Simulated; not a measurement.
Born–Oppenheimer molecular dynamics of C2H6O + H2 (11 atoms, charge 0, multiplicity 1). It starts from a relaxed structure.

Level of theory: RKS BLYP/6-31G.

```yaml
ensemble: NVT, Langevin thermostat
time_step: 0.25 fs
steps_asked: 166
set_temperature: 400 K
friction: 0.02 /fs
seed: 178104
```

Frames 1.25 fs apart, positions in Å, forces in eV/Å.

Velocities at 7.5 fs (Å/ps):

```
H 1.53 2.93 -6.96
H 7.83 9.82 0.62
C -0.30 -0.34 0.91
C -0.78 -1.54 -1.24
O -2.54 -3.58 -3.71
H -10.28 2.84 -5.38
H -11.35 -1.46 -4.90
H 43.07 -8.84 12.15
H 3.25 -0.53 -3.54
H 1.50 -2.78 16.67
H 11.04 -2.08 -7.41
```

```xyz
11
Properties=species:S:1:pos:R:3:forces:R:3 time_fs=7.5 energy_less_start_eV=0.338 T=135
H 0.273 -0.929 -3.723 -0.02 -0.02 0.07
H 0.205 -1.009 -2.978 0.03 0.02 -0.05
C -0.252 0.522 1.599 1.98 -1.02 -0.80
C 0.431 0.209 0.286 0.89 -0.91 -0.91
O -0.245 -0.910 -0.507 0.27 0.93 0.30
H 0.426 1.215 2.074 0.17 0.56 0.90
H -0.289 -0.417 2.113 -0.65 -0.51 1.05
H -1.159 0.984 1.370 -2.14 0.76 0.19
H 1.455 -0.244 0.439 -0.73 0.57 -0.13
H 0.513 1.184 -0.237 0.16 -0.43 -0.71
H -1.107 -0.573 -0.871 0.02 0.05 0.09
11
Properties=species:S:1:pos:R:3:forces:R:3 time_fs=8.75 energy_less_start_eV=0.426 T=79
H 0.275 -0.921 -3.731 -0.04 -0.03 0.27
H 0.216 -0.994 -2.978 0.04 0.04 -0.25
C -0.251 0.522 1.598 2.96 -1.80 -0.48
C 0.430 0.206 0.285 0.95 -1.17 -0.71
O -0.249 -0.915 -0.511 0.84 0.84 0.59
H 0.418 1.218 2.074 0.31 0.53 0.95
H -0.304 -0.422 2.111 -0.57 -0.34 0.99
H -1.129 0.981 1.378 -3.36 1.36 -0.14
H 1.455 -0.241 0.432 -0.71 0.50 -0.09
H 0.518 1.177 -0.224 0.13 -0.15 -0.95
H -1.089 -0.569 -0.880 -0.55 0.24 -0.18
11
Properties=species:S:1:pos:R:3:forces:R:3 time_fs=10 energy_less_start_eV=0.318 T=144
H 0.277 -0.909 -3.740 -0.02 -0.03 0.27
H 0.233 -0.975 -2.986 0.03 0.03 -0.24
C -0.248 0.520 1.596 2.15 -1.56 -0.19
C 0.431 0.203 0.284 0.78 -1.18 -0.72
O -0.254 -0.919 -0.514 1.18 0.77 0.79
H 0.421 1.224 2.086 0.11 0.24 0.74
H -0.323 -0.435 2.122 -0.46 0.17 0.65
H -1.144 0.996 1.384 -2.44 0.90 0.01
H 1.449 -0.240 0.424 -0.50 0.36 -0.01
H 0.529 1.166 -0.230 0.07 -0.05 -0.95
H -1.074 -0.559 -0.889 -0.91 0.36 -0.36
11
Properties=species:S:1:pos:R:3:forces:R:3 time_fs=11.25 energy_less_start_eV=0.177 T=249
H 0.282 -0.900 -3.739 0.00 0.01 -0.08
H 0.244 -0.952 -2.994 0.01 -0.01 0.10
C -0.243 0.516 1.593 0.30 -0.52 0.13
C 0.433 0.200 0.283 0.45 -0.96 -0.89
O -0.257 -0.922 -0.516 0.99 0.88 0.73
H 0.429 1.230 2.108 -0.26 -0.17 0.38
H -0.346 -0.446 2.146 -0.30 0.69 0.20
H -1.195 1.024 1.388 -0.33 -0.14 0.38
H 1.437 -0.239 0.425 -0.13 0.15 0.06
H 0.545 1.156 -0.253 -0.02 -0.18 -0.72
H -1.070 -0.544 -0.903 -0.71 0.25 -0.28
11
Properties=species:S:1:pos:R:3:forces:R:3 time_fs=12.5 energy_less_start_eV=0.171 T=272
H 0.290 -0.891 -3.738 0.01 0.03 -0.37
H 0.254 -0.928 -3.000 -0.01 -0.03 0.39
C -0.238 0.511 1.590 -0.92 0.58 0.47
C 0.436 0.196 0.281 -0.07 -0.68 -1.07
O -0.260 -0.924 -0.517 0.55 0.99 0.52
H 0.433 1.237 2.141 -0.62 -0.58 -0.06
H -0.383 -0.442 2.165 -0.08 0.79 -0.07
H -1.245 1.047 1.396 1.12 -0.79 0.49
H 1.421 -0.241 0.427 0.41 -0.13 0.14
H 0.570 1.137 -0.290 -0.14 -0.25 -0.39
H -1.075 -0.536 -0.919 -0.25 0.07 -0.04
11
Properties=species:S:1:pos:R:3:forces:R:3 time_fs=13.75 energy_less_start_eV=0.229 T=274
H 0.296 -0.882 -3.744 0.01 0.02 -0.25
H 0.267 -0.909 -3.002 -0.01 -0.03 0.27
C -0.231 0.504 1.588 -1.87 1.37 0.66
C 0.440 0.193 0.278 -0.52 -0.44 -1.25
O -0.263 -0.924 -0.517 0.20 1.01 0.32
H 0.420 1.231 2.173 -0.62 -0.67 -0.31
H -0.426 -0.422 2.184 0.14 0.55 -0.23
H -1.280 1.061 1.408 1.89 -1.08 0.42
H 1.406 -0.246 0.425 0.94 -0.41 0.25
H 0.597 1.113 -0.331 -0.27 -0.29 -0.04
H -1.081 -0.533 -0.933 0.10 -0.05 0.15
11
Properties=species:S:1:pos:R:3:forces:R:3 time_fs=15 energy_less_start_eV=0.262 T=245
H 0.298 -0.873 -3.751 -0.01 0.01 0.29
H 0.275 -0.887 -2.993 0.01 -0.03 -0.26
C -0.225 0.498 1.586 -2.53 1.67 0.65
C 0.441 0.187 0.271 -0.47 -0.44 -1.20
O -0.264 -0.924 -0.520 0.11 0.91 0.26
H 0.399 1.213 2.198 -0.38 -0.47 -0.36
H -0.467 -0.396 2.204 0.34 0.19 -0.34
H -1.296 1.054 1.422 2.16 -1.04 0.28
H 1.402 -0.257 0.430 0.98 -0.46 0.23
H 0.622 1.088 -0.370 -0.37 -0.29 0.26
H -1.081 -0.533 -0.943 0.17 -0.05 0.20
11
Properties=species:S:1:pos:R:3:forces:R:3 time_fs=16.25 energy_less_start_eV=0.235 T=285
H 0.303 -0.862 -3.750 -0.01 0.02 0.49
H 0.286 -0.866 -2.985 0.00 -0.04 -0.47
C -0.220 0.494 1.585 -2.93 1.48 0.35
C 0.440 0.179 0.262 0.14 -0.83 -0.82
O -0.266 -0.923 -0.523 0.03 0.77 0.21
H 0.375 1.184 2.211 0.09 0.00 -0.16
H -0.502 -0.368 2.216 0.50 -0.28 -0.35
H -1.285 1.027 1.438 1.93 -0.71 0.07
H 1.410 -0.278 0.447 0.44 -0.22 0.05
H 0.641 1.056 -0.404 -0.39 -0.14 0.41
H -1.082 -0.532 -0.950 0.19 -0.06 0.22
11
Properties=species:S:1:pos:R:3:forces:R:3 time_fs=17.5 energy_less_start_eV=0.218 T=308
H 0.309 -0.847 -3.743 0.00 0.03 0.38
H 0.294 -0.851 -2.981 0.00 -0.04 -0.36
C -0.220 0.491 1.585 -2.53 1.07 -0.17
C 0.440 0.172 0.253 0.90 -1.35 -0.20
O -0.269 -0.922 -0.525 0.04 0.58 0.20
H 0.348 1.155 2.223 0.63 0.51 0.13
H -0.525 -0.340 2.220 0.55 -0.96 -0.15
H -1.244 0.988 1.457 0.95 -0.03 -0.23
H 1.428 -0.297 0.470 -0.30 0.09 -0.21
H 0.660 1.021 -0.430 -0.39 0.13 0.42
H -1.079 -0.530 -0.958 0.15 -0.02 0.19
11
Properties=species:S:1:pos:R:3:forces:R:3 time_fs=18.75 energy_less_start_eV=0.302 T=250
H 0.310 -0.830 -3.730 0.01 0.03 -0.18
H 0.309 -0.845 -2.985 -0.02 -0.05 0.19
C -0.221 0.487 1.585 -1.03 0.40 -0.30
C 0.440 0.161 0.245 1.28 -1.63 0.41
O -0.272 -0.920 -0.527 0.17 0.32 0.27
H 0.330 1.139 2.240 0.92 0.69 0.20
H -0.540 -0.324 2.223 0.58 -1.41 -0.02
H -1.185 0.953 1.470 -0.87 0.96 -0.60
H 1.440 -0.309 0.492 -0.68 0.19 -0.41
H 0.675 0.987 -0.447 -0.35 0.44 0.35
H -1.075 -0.527 -0.961 -0.02 0.07 0.09
11
Properties=species:S:1:pos:R:3:forces:R:3 time_fs=20 energy_less_start_eV=0.441 T=175
H 0.314 -0.820 -3.715 0.01 0.05 -0.90
H 0.323 -0.840 -2.989 -0.01 -0.07 0.91
C -0.222 0.486 1.585 0.86 -0.64 0.23
C 0.442 0.147 0.238 1.45 -1.45 0.80
O -0.276 -0.920 -0.530 0.03 0.19 0.18
H 0.324 1.140 2.256 0.88 0.46 -0.04
H -0.543 -0.333 2.232 0.72 -1.17 -0.23
H -1.139 0.930 1.481 -2.83 1.91 -0.92
H 1.446 -0.318 0.506 -0.85 0.18 -0.54
H 0.685 0.964 -0.459 -0.32 0.51 0.36
H -1.075 -0.518 -0.967 0.08 0.01 0.14
11
Properties=species:S:1:pos:R:3:forces:R:3 time_fs=21.25 energy_less_start_eV=0.373 T=209
H 0.319 -0.812 -3.709 0.00 0.05 -0.78
H 0.335 -0.829 -2.980 -0.01 -0.06 0.78
C -0.223 0.482 1.585 1.08 -0.60 0.83
C 0.445 0.130 0.232 1.18 -0.80 0.92
O -0.278 -0.919 -0.533 -0.06 0.09 0.10
H 0.328 1.155 2.277 0.49 -0.10 -0.56
H -0.531 -0.364 2.232 0.76 -0.61 -0.48
H -1.140 0.936 1.483 -2.67 1.72 -0.87
H 1.436 -0.324 0.509 -0.56 -0.03 -0.51
H 0.694 0.959 -0.456 -0.34 0.38 0.40
H -1.077 -0.511 -0.968 0.13 -0.02 0.16
```

Of the whole run (42 fs, mean temperature of the second half 331 K): The mean temperature of the second half is 17 % below the set value. A run of 0.042 ps of so small a system gives no equilibrium averages. Limits of this set-up: no polarisation functions.

The run took 3.1 min on 1 thread of Arm Neoverse V1, on a shared host, peak memory 0.08 GiB.
